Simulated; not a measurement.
## Redistribution: CH3NO + C4H8O2 → CH2O2 + C4H9NO

Species: CH3NO (formamide) `NC=O`, singlet; C4H8O2 (butyric acid) `CCCC(=O)O`, singlet; CH2O2 (formic acid) `O=CO`, singlet; C4H9NO (butyramide) `CCCC(N)=O`, singlet. The partners trade NH2 for OH; both sit on C, so the bond types are kept.

Shapes, held fixed at every level: PBE0-D4/def2-TZVP. Flexible molecules stand in one conformer, not always the lowest. Programs: an electronic-structure code. Electronic energies: no zero-point or thermal term.

| level | kind | ΔE (kJ/mol) | less CCSD(T)/CBS estimate |
| --- | --- | --- | --- |
| HF/def2-TZVPP | Hartree–Fock | +4.3 | 0.0 |
| PBE-D4/def2-TZVPP | GGA | +4.8 | +0.5 |
| r2SCAN-D4/def2-TZVPP | meta-GGA | +5.3 | +1.0 |
| PBE0-D4/def2-TZVPP | global hybrid | +4.5 | +0.2 |
| wB97M-V/def2-TZVPP | range-separated hybrid | +4.8 | +0.5 |
| CCSD(T)/def2-TZVPP | coupled cluster or CI | +3.7 | -0.6 |
| CCSD/def2-TZVPP | coupled cluster or CI | +3.8 | -0.5 |
| CCSD(T)/CBS estimate | coupled cluster or CI | +4.3 | 0.0 |

The highest level, CCSD(T)/CBS estimate, gives ΔE = +4.3 kJ/mol; the levels span +3.7 to +5.3. The column of differences is taken from that level and isn't an error. No measured value is set beside it here. The CBS estimate extrapolates MP2 from def2-TZVPP and def2-QZVPP and adds CCSD(T) − MP2 in the triple-zeta set, cores frozen.

Run times: 23 of the runs behind this (inputs of 5 to 15 atoms) took 0.3 s to 2 min of wall time each (median 2.8 s), on 2 to 4 threads of various AMD EPYC processors, plus one NVIDIA H100 GPU for 11 of the runs. The hosts and some GPUs were shared, so the times are rough. The program was a development build.
